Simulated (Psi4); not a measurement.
**CH4FSi (SMILES C[SiH]F): UB3LYP/aug-cc-pVDZ**

Aim: the vertical doublet–quartet gap of CH4FSi at UB3LYP/aug-cc-pVDZ, from 2 runs. Input form: a Python script.

The calculation is run with Psi4 1.11.

4 further runs of the same task are left out: 4 set aside as unsound or not needed. Runs told in other sessions of the task aren't counted.

## 1. The structure to begin with

The species is CH4FSi (7 atoms), meant as a doublet with charge 0. SMILES: `C[SiH]F`. The coordinates come from a PBE0-D4/def2-TZVP relaxation.

Bond lengths: C1–Si2 1.864 Å, Si2–F3 1.609 Å, C1–H4 1.091 Å, C1–H5 1.093 Å, C1–H6 1.094 Å, Si2–H7 1.494 Å. Angles: C1–Si2–F3 108.7°, C1–Si2–H7 111.7°, F3–Si2–H7 106.7°, Si2–C1–H4 111.5°, Si2–C1–H5 109.9°, Si2–C1–H6 110.0°, H4–C1–H5 108.4°, H4–C1–H6 108.5°, H5–C1–H6 108.5°.

## 2. The energy at UB3LYP/aug-cc-pVDZ

Input file calc.py:

```python
import psi4

psi4.set_memory(2200000000)
psi4.set_num_threads(1)
psi4.set_output_file('psi4.out', False)

mol = psi4.geometry("""
0 2
C     -1.23493602     0.73604833    -0.56313839
Si     1.73363475    -1.12268629    -0.19672049
F      1.21074753    -3.42569552     1.71889488
H     -2.73046528    -0.39268509    -1.42504247
H     -0.88854922     2.38275567    -1.76065783
H     -1.89104893     1.39518480     1.28425787
H      3.80080615     0.42707810     0.94240642
units au
symmetry c1
no_reorient
no_com
""")

psi4.set_options({
    'reference': 'uks',
    'puream': True,
    'e_convergence': 1e-09,
    'd_convergence': 1e-08,
    'scf_type': 'pk',
    'dft_radial_points': 99,
    'dft_spherical_points': 590,
    'maxiter': 100,
})

e_tot, wfn = psi4.energy('b3lyp/aug-cc-pVDZ', return_wfn=True)
psi4.oeprop(wfn, 'DIPOLE', 'LOWDIN_CHARGES', 'MAYER_INDICES', title='B3LYP')
print('E =', round(e_tot, 9))
```

Command:

```sh
$ python calc.py
```

psi4.out:

```text
[...]
  Running in c1 symmetry.
[...]
  Nuclear repulsion =  106.882452003914793
[...]
  Multiplicity = 2
[...]
  Nalpha       = 17
  Nbeta        = 16
[...]
    Number of basis functions: 109
[...]
   @UKS iter   1:  -429.54580488617336   -2.46522e-01   7.74293e-03 ADIIS/DIIS
[...]
   @UKS iter  12:  -429.89291315942228   -7.27596e-12   5.07077e-09 DIIS
[...]
   @S^2 Observed:                7.513055269E-01
[...]
    Orbital Energies [Eh]
    ---------------------
    Alpha Occupied:
       1A    -66.188637     2A    -24.700387     3A    -10.187734
       4A     -5.328684     5A     -3.689982     6A     -3.688093
       7A     -3.684378     8A     -1.193058     9A     -0.721841
      10A     -0.547022    11A     -0.458467    12A     -0.450055
      13A     -0.435532    14A     -0.421450    15A     -0.411848
      16A     -0.338596    17A     -0.215291
    Alpha Virtual:
      18A     -0.011689    19A     -0.005640    20A      0.011120
      21A      0.020866    22A      0.032816    23A      0.038558
      24A      0.050723    25A      0.068431    26A      0.076292
[...]
  @UKS Final Energy:  -429.89291315942228
   => Energetics <=
    Nuclear Repulsion Energy =            106.8824520039147927
    One-Electron Energy =                -806.4126873354578038
    Two-Electron Energy =                 300.5738672112694871
    DFT Exchange-Correlation Energy =     -30.9365450391487151
    Empirical Dispersion Energy =           0.0000000000000000
    VV10 Nonlocal Energy =                  0.0000000000000000
    Total Energy =                       -429.8929131594222781
  UHF NO Occupations:
  HONO-2 :   15  A 1.9999239
  HONO-1 :   16  A 1.9995013
[...]
 Multipole Moments:
 ------------------------------------------------------------------------------------
     Multipole            Electronic (a.u.)      Nuclear  (a.u.)        Total (a.u.)
 ------------------------------------------------------------------------------------
 L = 1.  Multiply by 2.5417464519 to convert [e a0] to [Debye]
 Dipole X            :        -26.2877173           26.0487409           -0.2389765
 Dipole Y            :         38.8983677          -38.3202443            0.5781234
 Dipole Z            :         -8.6944166            8.3781007           -0.3163159
 Magnitude           :                                                    0.7009937
[...]
```

Standard output:

```text
E = -429.892913159
```

It took 26 s on 1 thread of Intel Xeon 6975P-C (Granite Rapids), shared host; peak memory 0.97 GiB.

## 3. The quartet

Input file run.py:

```python
import psi4

psi4.set_memory(2200000000)
psi4.set_num_threads(1)
psi4.set_output_file('run.log', False)

geom = psi4.geometry("""
0 4
C
Si 1 1.863543
F 2 1.609155 1 108.68326
H 1 1.091379 2 111.46191 3 -63.51859
H 1 1.092938 4 108.40057 2 121.03424
H 1 1.094491 4 108.52153 5 117.63136
H 2 1.494172 3 106.70406 1 120.57271
symmetry c1
""")

psi4.set_options({
    'basis': 'aug-cc-pVDZ',
    'reference': 'uks',
    'puream': True,
    'e_convergence': 1e-09,
    'd_convergence': 1e-08,
    'scf_type': 'pk',
    'dft_radial_points': 99,
    'dft_spherical_points': 590,
    'maxiter': 100,
})

e_tot, wfn = psi4.energy("b3lyp", molecule=geom, return_wfn=True)
psi4.oeprop(wfn, "MULLIKEN_CHARGES", "DIPOLE", "LOWDIN_CHARGES")
print('E =', round(e_tot, 9))
```

Command:

```sh
$ python run.py
```

run.log:

```text
[...]
  Running in c1 symmetry.
[...]
  Nuclear repulsion =  106.882457199931366
[...]
  Multiplicity = 4
[...]
  Nalpha       = 18
  Nbeta        = 15
[...]
    Number of basis functions: 109
[...]
   @UKS iter   1:  -429.26262489519166    3.66581e-02   7.43008e-03 ADIIS/DIIS
[...]
   @UKS iter  18:  -429.61543629558611   -1.22213e-11   6.73906e-09 DIIS
[...]
   @S^2 Observed:                3.754880506E+00
[...]
    Orbital Energies [Eh]
    ---------------------
    Alpha Occupied:
       1A    -66.226449     2A    -24.734208     3A    -10.268761
       4A     -5.364449     5A     -3.725317     6A     -3.724193
       7A     -3.721925     8A     -1.225018     9A     -0.791316
      10A     -0.594308    11A     -0.510772    12A     -0.489525
      13A     -0.485587    14A     -0.472216    15A     -0.459078
      16A     -0.420563    17A     -0.241731    18A     -0.074644
    Alpha Virtual:
      19A     -0.031318    20A     -0.004674    21A      0.007585
      22A      0.016081    23A      0.020626    24A      0.037845
      25A      0.041685    26A      0.054842    27A      0.059665
[...]
  @UKS Final Energy:  -429.61543629558611
   => Energetics <=
    Nuclear Repulsion Energy =            106.8824571999313662
    One-Electron Energy =                -804.9052653719036243
    Two-Electron Energy =                 299.2494651736719788
    DFT Exchange-Correlation Energy =     -30.8420932972859099
    Empirical Dispersion Energy =           0.0000000000000000
    VV10 Nonlocal Energy =                  0.0000000000000000
    Total Energy =                       -429.6154362955861075
  UHF NO Occupations:
  HONO-2 :   16  A 1.0000000
  HONO-1 :   17  A 1.0000000
[...]
 Multipole Moments:
 ------------------------------------------------------------------------------------
     Multipole            Electronic (a.u.)      Nuclear  (a.u.)        Total (a.u.)
 ------------------------------------------------------------------------------------
 L = 1.  Multiply by 2.5417464519 to convert [e a0] to [Debye]
 Dipole X            :          0.8220918           -1.1161016           -0.2940098
 Dipole Y            :         -3.0448818            3.3195633            0.2746815
 Dipole Z            :          3.9623370           -5.4399221           -1.4775851
 Magnitude           :                                                    1.5313881
[...]
  Mulliken Charges: (a.u.)
   Center  Symbol    Alpha    Beta     Spin     Total
       1     C     2.75727  2.38208  0.37519  0.86064
       2    SI     8.07316  5.96761  2.10555 -0.04077
       3     F     4.75054  4.68057  0.06997 -0.43111
       4     H     0.63124  0.60210  0.02914 -0.23334
       5     H     0.62380  0.63742 -0.01362 -0.26123
       6     H     0.63854  0.61798  0.02056 -0.25652
       7     H     0.52544  0.11222  0.41321  0.36234
   Total alpha = 18.00000, Total beta = 15.00000, Total charge =  0.00000
  Lowdin Charges: (a.u.)
[...]
```

The script printed:

```text
E = -429.615436296
```

Run time: 37 s. Hardware: 1 thread of Intel Xeon 6975P-C (Granite Rapids), shared host; peak memory 0.96 GiB.

## 4. Summary of results

Level: UB3LYP/aug-cc-pVDZ.

| quantity | value |
| --- | --- |
| doublet: total energy | -429.89291 Eh |
| doublet: dipole moment | 1.78 D |
| doublet: HOMO energy (highest over α and β) | -5.86 eV |
| doublet: LUMO energy (lowest over α and β) | -2.69 eV |
| doublet: ⟨S²⟩ | 0.751 |
| quartet: total energy | -429.61544 Eh |
| quartet: dipole moment | 3.89 D |
| quartet: HOMO energy (highest over α and β) | -2.03 eV |
| quartet: ⟨S²⟩ | 3.755 |
| vertical energy of the quartet above the doublet | 7.551 eV |

**Reading.** At this shape the quartet lies 7.55 eV (174 kcal/mol) above the doublet. With no_com the log's rotational constants are taken about the origin, not the centre of mass, so they aren't the molecule's.
